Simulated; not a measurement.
fcc Al was calculated with r²SCAN (PAW).

Run with plane-wave cutoff 600 eV, 20×20×20 k mesh, Fermi–Dirac smearing 0.1 eV, finite displacements, scalar-relativistic PAW data made under PBE.

Computed at the level's own relaxed cell.

Al has the cubic space group Fm-3m (No. 225), the fcc (Cu type) structure, Pearson symbol cF4. Lattice parameters: a = 3.9916 Å, b = 3.9916 Å, c = 3.9916 Å, α = 90.00°, β = 90.00°, γ = 90.00°. Al on 4a sees 12 Al at 2.822 Å (cuboctahedral). (Neighbours: up to the widest gap in distance over summed covalent radii, below 1.35, at either atom.)
(The calculation used a cell of 1 atom; values per cell refer to that cell.)

Harmonic phonon frequencies (cm⁻¹; i marks an imaginary mode):

```
q point  frequencies
-------  -----------
X         (withheld)
L        161 161 348
```

Problem. What belongs in the gaps?

Solution. 
- X, frequencies: 222 222 345

No imaginary mode appears at these points.

The program is a quantum-chemistry and plane-wave code.
